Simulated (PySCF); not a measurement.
A series of substituents X on one scaffold: formyl-X. Isolated molecules, 0 K electronic values unless said otherwise. One relaxed conformer stands for each flexible species; it need not be the lowest. Strings in code marks are SMILES.

Level of theory: B3LYP-D3(BJ)/def2-TZVP (PySCF). B3LYP has the VWN-RPA correlation part, as in Gaussian. Delta-SCF ions had no search for a lower state. Excitations are Tamm–Dancoff values on a coarser integration grid. The basis has no diffuse functions, so Rydberg states are missing or too high.

A: X = isopropyl (`CC(C)C=O` (C–C–C–O torsion 119°))
B: X = thioformyl (`O=CC=S` (O–C–C–S torsion 180°))
C: X = hydroxy (`O=CO` (O–C–O–H torsion 0°))
D: X = cyano (`C(C#N)=O`)
E: X = ethyl (`CCC=O` (C–C–C–O torsion 124°))
F: X = methyl

Q: Which member has the highest T1 excitation (TDA)?

A: C (5.30 eV); next is F (3.73 eV).
